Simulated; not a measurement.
Basis-set extrapolation for `CC=C=C=CC` (PBE0-D4/def2-TZVP geometry, frozen core). Multiplicity 1, RHF reference.

```tsv
	def2-TZVPP	def2-QZVPP
HF	-231.857492	-231.867558
MP2 correlation	-0.969325	-1.030400
CCSD(T) correlation	-1.064329	not run
```

Energies in hartree. Use E(X) = E(∞) + A·exp(−7.88·√X) for Hartree–Fock and E(X) = E(∞) + B·X^(−2.97) for correlation, with X = 3 and 4, and add CCSD(T) minus MP2 of the smaller set to the MP2 limit.

Q: What is the CCSD(T) energy at the basis-set limit?

A: HF limit: -231.867558 + (-0.010066) × 0.13774 = -231.86894. MP2 limit: -1.030400 + (-0.061075) × 0.74074 = -1.07564. Higher-order term: -1.064329 − (-0.969325) = -0.09500. Total: -233.03958 hartree, 309.2 kJ/mol below CCSD(T)/def2-TZVPP.

Wall-clock time of a run on this molecule: PBE0-D4/def2-TZVP relaxation, 15 s. It ran on one NVIDIA H100 GPU, with 2 threads of AMD EPYC 7R13. Shared host and GPU; development build.
